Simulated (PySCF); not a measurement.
# AlCl2 (SMILES [Cl][Al][Cl]): UCCSDT/STO-3G

What is the energy change on altering one bond length of AlCl2 at UCCSDT/STO-3G? Input form: a Python script.

The results are computed with PySCF 2.14.0.

7 further runs of the same task are left out: 7 set aside as unsound or not needed.

## 1. Starting point

AlCl2 has 3 atoms, charge 0, and is taken as a doublet. SMILES: `[Cl][Al][Cl]`. Geometry: relaxed at PBE0-D4/def2-TZVP.

Bond lengths: Cl1–Al2 2.102 Å, Al2–Cl3 2.102 Å. Angles: Cl1–Al2–Cl3 118.9°.

## 2. A single-point energy at UCCSDT/STO-3G

job.py

```python
from pyscf import gto, cc

mol = gto.M(
    atom=[
    ('Cl', (1.374800, 0.868300, 0.838700)),
    ('Al', (-0.432100, 0.520700, -0.177200)),
    ('Cl', (-0.953600, -1.453800, -0.674700)),
],
    max_memory=1860,
    basis='sto-3g',
    verbose=4,
    spin=1,
)

mf = mol.UHF()
mf.conv_tol = 1e-10
mf.kernel()
if not mf.converged:
    mf = mf.newton().run(mf.mo_coeff, mf.mo_occ)

mycc = cc.CCSDT(mf, frozen=15)
mycc.kernel()
energy = mycc.e_tot
print(f'total energy: {energy:.8f} hartree')
```

Command:

```bash
OMP_NUM_THREADS=1 python job.py
```

The program printed:

```text
PySCF version 2.14.0

[INPUT] num. atoms = 3
[INPUT] num. electrons = 47
[INPUT] charge = 0
[INPUT] spin (= nelec alpha-beta = 2S) = 1
[INPUT] symmetry False subgroup None
[INPUT] Mole.unit = angstrom
[INPUT] Symbol           X                Y                Z      unit          X                Y                Z       unit  Magmom
[INPUT]  1 Cl     1.374800000000   0.868300000000   0.838700000000 AA    2.597995476052   1.640849193960   1.584913300673 Bohr   0.0
[INPUT]  2 Al    -0.432100000000   0.520700000000  -0.177200000000 AA   -0.816550658425   0.983980393061  -0.334859469273 Bohr   0.0
[INPUT]  3 Cl    -0.953600000000  -1.453800000000  -0.674700000000 AA   -1.802042832385  -2.747283839893  -1.274998216244 Bohr   0.0

nuclear repulsion = 153.526194899035
number of shells = 15
number of NR pGTOs = 81
number of NR cGTOs = 27
basis = sto-3g
ecp = {}

******** <class 'pyscf.scf.uhf.UHF'> ********
method = UHF
initial guess = minao
damping factor = 0
level_shift factor = 0
DIIS = <class 'pyscf.scf.diis.CDIIS'>
diis_start_cycle = 1
diis_space = 8
diis_damp = 0
SCF conv_tol = 1e-10
SCF conv_tol_grad = None
SCF max_cycles = 50
direct_scf = True
direct_scf_tol = 1e-13
number electrons alpha = 24  beta = 23
Set gradient conv threshold to 1e-05
init E= -1147.52246291871
[... the frontier-level lines of each cycle are left out ...]

cycle= 1 E= -1148.25618635143  delta_E= -0.734  |g|= 0.195  |ddm|= 1.65
cycle= 2 E= -1148.30688500864  delta_E= -0.0507  |g|= 0.0461  |ddm|= 0.584
cycle= 3 E= -1148.31046695833  delta_E= -0.00358  |g|= 0.0203  |ddm|= 0.143
cycle= 4 E= -1148.31157741998  delta_E= -0.00111  |g|= 0.00488  |ddm|= 0.117
cycle= 5 E= -1148.31164589875  delta_E= -6.85e-05  |g|= 0.00173  |ddm|= 0.0282
cycle= 6 E= -1148.31165472857  delta_E= -8.83e-06  |g|= 0.000278  |ddm|= 0.0107
cycle= 7 E= -1148.31165492941  delta_E= -2.01e-07  |g|= 4.59e-05  |ddm|= 0.00144
cycle= 8 E= -1148.31165493483  delta_E= -5.42e-09  |g|= 1.27e-05  |ddm|= 0.000194
cycle= 9 E= -1148.31165493526  delta_E= -4.33e-10  |g|= 2.15e-06  |ddm|= 6.63e-05
cycle= 10 E= -1148.31165493528  delta_E= -1.32e-11  |g|= 5.16e-07  |ddm|= 1.1e-05
Extra cycle  E= -1148.31165493528  delta_E= -1.36e-12  |g|= 2.45e-07  |ddm|= 1.51e-06
converged SCF energy = -1148.31165493528  <S^2> = 0.75364942  2S+1 = 2.0036461

******** <class 'pyscf.cc.uccsdt.UCCSDT'> ********
UCCSDT nocc = (np.int64(9), np.int64(8)), nmo = (12, 12)
Allocating only the i<=j<=k part of the T3 amplitude in memory
frozen orbitals 15
max_cycle = 50
conv_tol = 1e-07
conv_tol_normt = 1e-06
diis with the T3 amplitude
diis_space = 6
diis_start_cycle = 0
diis_start_energy_diff = 1e+09
einsum_backend: numpy
_make_eris_incore_UCCSDT
blksize_o_aaa     8    blksize_v_aaa     4
blksize_o_aab     8    blksize_v_aab     4

WARN: A large `blksize_v_aaa` is being used, which may cause large memory consumption
      for storing contraction intermediates. If memory is sufficient, consider using
      `pyscf.cc.uccsdt_highm.UCCSDT` instead.

WARN: A large `blksize_v_aab` is being used, which may cause large memory consumption
      for storing contraction intermediates. If memory is sufficient, consider using
      `pyscf.cc.uccsdt_highm.UCCSDT` instead.

Approximate memory usage estimate
    T3 memory                64.8 KB
    R3 memory                64.8 KB
    ERIs memory               486 KB
    T1-ERIs memory            486 KB
    Intermediates memory      486 KB
    Block workspace           324 KB
Init t2, MP2 energy = -0.0203490411839472
Init E_corr(UCCSDT) = -0.0203490411840359
cycle =  1  E_corr(UCCSDT) = -0.023551238206  dE = -3.202197022228e-03  norm(d tamps) = 5.11919412e-02
cycle =  2  E_corr(UCCSDT) = -0.026459876050  dE = -2.908637844074e-03  norm(d tamps) = 2.65074865e-02
cycle =  3  E_corr(UCCSDT) = -0.027094304716  dE = -6.344286653514e-04  norm(d tamps) = 1.32357055e-02
cycle =  4  E_corr(UCCSDT) = -0.028238047129  dE = -1.143742413458e-03  norm(d tamps) = 7.89657548e-03
cycle =  5  E_corr(UCCSDT) = -0.028251132804  dE = -1.308567523044e-05  norm(d tamps) = 2.12864030e-03
cycle =  6  E_corr(UCCSDT) = -0.028245710831  dE =  5.421973645236e-06  norm(d tamps) = 8.58206587e-04
cycle =  7  E_corr(UCCSDT) = -0.028252333833  dE = -6.623001907742e-06  norm(d tamps) = 3.04985935e-04
cycle =  8  E_corr(UCCSDT) = -0.028250806768  dE =  1.527064667575e-06  norm(d tamps) = 1.16379860e-04
cycle =  9  E_corr(UCCSDT) = -0.028251594391  dE = -7.876232057634e-07  norm(d tamps) = 5.62752877e-05
cycle = 10  E_corr(UCCSDT) = -0.028251524977  dE =  6.941428540644e-08  norm(d tamps) = 2.30194724e-05
cycle = 11  E_corr(UCCSDT) = -0.028251457666  dE =  6.731050196038e-08  norm(d tamps) = 7.65149546e-06
cycle = 12  E_corr(UCCSDT) = -0.028251556147  dE = -9.848021914269e-08  norm(d tamps) = 3.79262872e-06
cycle = 13  E_corr(UCCSDT) = -0.028251553240  dE =  2.906368930244e-09  norm(d tamps) = 1.82874710e-06
cycle = 14  E_corr(UCCSDT) = -0.028251560906  dE = -7.665541364860e-09  norm(d tamps) = 7.34953589e-07
UCCSDT converged
E(UCCSDT) = -1148.339906496183   E_corr = -0.02825156090578301
E_corr(same-spin) = -0.00462582733678477
E_corr(oppo-spin) = -0.0236257335689982
total energy: -1148.33990650 hartree
```

It took 1.2 s on 1 thread of Arm Neoverse V2, shared host; peak memory 0.12 GiB.

## 3. The distorted shape

calc.py

```python
from pyscf import gto, scf, cc

mol = gto.Mole()
mol.atom = [
    ('Cl', (1.479095, 1.263183, 0.938196)),
    ('Al', (-0.327805, 0.915583, -0.077704)),
    ('Cl', (-0.953600, -1.453800, -0.674700)),
]
mol.max_memory = 1860
mol.basis = 'sto-3g'
mol.spin = 1
mol.verbose = 3
mol.charge = 0
mol.build()

myscf = scf.UHF(mol)
myscf.conv_tol = 1e-10
myscf.kernel()
if not myscf.converged:
    myscf = myscf.newton().run(myscf.mo_coeff, myscf.mo_occ)

mycc = cc.CCSDT(myscf, frozen=15)
mycc.kernel()
etot = mycc.e_tot
print(f'total energy: {etot:.8f} hartree')
```

Command:

```bash
OMP_NUM_THREADS=1 python calc.py
```

The program printed:

```text
converged SCF energy = -1148.27012834208  <S^2> = 0.76837703  2S+1 = 2.0182934
_make_eris_incore_UCCSDT

WARN: A large `blksize_v_aaa` is being used, which may cause large memory consumption
      for storing contraction intermediates. If memory is sufficient, consider using
      `pyscf.cc.uccsdt_highm.UCCSDT` instead.

WARN: A large `blksize_v_aab` is being used, which may cause large memory consumption
      for storing contraction intermediates. If memory is sufficient, consider using
      `pyscf.cc.uccsdt_highm.UCCSDT` instead.

UCCSDT converged
E(UCCSDT) = -1148.30309763812   E_corr = -0.03296929604444696
E_corr(same-spin) = -0.00424695918545699
E_corr(oppo-spin) = -0.02872233685899
total energy: -1148.30309764 hartree
```

Wall time 1.4 s (1 thread of Arm Neoverse V2, shared host); peak memory 0.1 GiB.

## 4. Outcome

At UCCSDT/STO-3G, 15 core orbitals frozen:

```
                                                                   quantity           value
                                                  first shape: total energy  -1148.33991 Eh
                          first shape: dipole moment (Hartree–Fock density)          4.15 D
    first shape: HOMO energy (Hartree–Fock orbitals) (highest over α and β)        -7.07 eV
     first shape: LUMO energy (Hartree–Fock orbitals) (lowest over α and β)         4.21 eV
                  first shape: correlation energy (15 core orbitals frozen)       -28.3 mEh
                             first shape: ⟨S²⟩ of the reference determinant           0.754
                                                 first shape: T1 diagnostic           0.010
                                              distorted shape: total energy  -1148.30310 Eh
                      distorted shape: dipole moment (Hartree–Fock density)          5.16 D
distorted shape: HOMO energy (Hartree–Fock orbitals) (highest over α and β)        -7.60 eV
 distorted shape: LUMO energy (Hartree–Fock orbitals) (lowest over α and β)         2.62 eV
              distorted shape: correlation energy (15 core orbitals frozen)       -33.0 mEh
                         distorted shape: ⟨S²⟩ of the reference determinant           0.768
                                             distorted shape: T1 diagnostic           0.015
        energy change with the Al2–Cl3 bond stretched from 2.102 to 2.522 Å        1.002 eV
```

In words: With the Al2–Cl3 bond stretched from 2.102 to 2.522 Å the energy rises by 1.00 eV (97 kJ/mol). The first shape isn't relaxed at this level, so the change isn't measured from a minimum. The minimal basis adds a large error of its own. Mulliken charges (first shape) of the mean-field density run from -0.49 on Cl1 to +0.97 on Al2; they depend strongly on the basis. Mulliken charges (distorted shape) of the mean-field density run from -0.51 on Cl3 to +0.97 on Al2; they depend strongly on the basis.
